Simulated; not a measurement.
The input, for the program:

```yaml
crystal:
  periodic: [false, false, false]
  atoms:
    - {symbol: C, position_ang: [0.064568, 0.023749, 0.808841]}
    - {symbol: C, position_ang: [-0.100306, 0.032123, -0.398765]}
    - {symbol: Ge, position_ang: [-0.023685, -0.000301, -2.307045]}
    - {symbol: H, position_ang: [0.059423, -0.055571, 1.896969]}
basis:
  gaussian: {orbitals: 6-31G}
magnetization: {spin_polarized: false, initial_magnetization: 1}
correlation: {active_space: {window: {electrons: 2, orbitals: 200}}}
```

```sh
$ dft run in.yaml --threads 1 --pin off --events-out ev --progress --plain --max-ram 2393MiB
```

Q: How does this run end?

A: Stopped by an error. The input was made wrong on purpose (impossible active window), so the run isn't a sound calculation of what was asked.
```
536 factors; integrals over basis functions are off by at most 4.4e-4 eV
mean field evaluation 1: about -58535.8038 eV, gradient 2.1e1 eV
mean field evaluation 2: about -58535.8999 eV, gradient 2.0e1 eV
mean field evaluation 4: about -58537.7166 eV, gradient 2.5e0 eV
mean field evaluation 8: about -58537.7676 eV, gradient 2.4e-1 eV
mean field evaluation 16: about -58537.7685 eV, gradient 4.5e-3 eV
mean field evaluation 32: about -58537.7424 eV, gradient 1.6e0 eV
mean field evaluation 64: about -58537.7683 eV, gradient 4.2e-2 eV
mean field -58537.76854271 eV, -2151.2233156198 hartree, gradient 3.1e-6 eV, S^2 0.750000; 4 other end points of the search recorded, 0 dependent functions left out
reference -58537.76854271 eV, -2151.2233156198 hartree; 23, 22 occupied and 26, 27 virtual orbitals, 536 factors
Error: 2 electrons in 200 orbitals form no window around the highest filled level of the reference
```

Timing: the run behind this (4 atoms in its input) lasted 1.9 s of wall time on one thread of Arm Neoverse V1. The host was shared with other jobs. The program was a development build.
